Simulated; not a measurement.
## Structure relaxation of SrTl₂

These are results of DFT PBE, scalar-relativistic, plane waves, PAW, not measurements. Cutoff 420 eV, Γ-centred k mesh, Gaussian smearing, no spin polarisation in the final step.

SrTl₂ was placed on the MoSi2 (C11b) structure type (I4/mmm, No. 139), with Sr in place of Mo, Tl in place of Si, at a guessed volume.

```yaml
crystal:
  lattice:
    - [-2.09368, 2.09368, 5.13606]
    - [2.09368, -2.09368, 5.13606]
    - [2.09368, 2.09368, -5.13606]
  atoms:
    - { symbol: Sr, position: [0.00000, 0.00000, 0.00000] }
    - { symbol: Tl, position: [0.66500, 0.66500, 0.00000] }
    - { symbol: Tl, position: [0.33500, 0.33500, 0.00000] }
```

Cell and atoms relax at zero pressure; the relaxation can't lower the symmetry of the start. After a coarse first stage the cell is made exact in the group found at 0.06 Å.

Formation energies are uncorrected and refer to the elements' standard structures at the same level.

**Question.** Describe the relaxed structure.

**Answer.** It keeps I4/mmm (No. 139). The result has the MoSi2 (C11b) structure. Conventional cell: a = 4.093 Å, c = 11.924 Å. Sr is coordinated by 8 Tl at 3.60 Å, 2 Tl at 3.82 Å and 4 Sr at 4.09 Å; around Tl lie 4 Tl at 3.34 Å, 4 Sr at 3.60 Å, 1 Sr at 3.82 Å and 5 Tl at 4.09–4.29 Å.

```
Sr Tl
1.0
    -2.04627    2.04627    5.96208
     2.04627   -2.04627    5.96208
     2.04627    2.04627   -5.96208
Sr Tl
1 2
Direct
  0.00000 0.00000 0.00000
  0.67977 0.67977 0.00000
  0.32023 0.32023 0.00000
```

**Question.** What are its volume, energy, density and gap?

**Answer.** The volume per atom is 33.29 Å³, the density is 8.25 g/cm³ and the energy over the elements is -0.28 eV/atom. The gap on the 16×16×16 mesh is 0 eV (a metal).

The final run used a 16×16×16 mesh on its 3-atom cell and 0.10 eV smearing. For metals, differences of a few meV/atom aren't resolved. Spin–orbit coupling is left out. Symmetry constrained the relaxation, so the result can be a saddle point. The steps took roughly 6 core-minutes in all.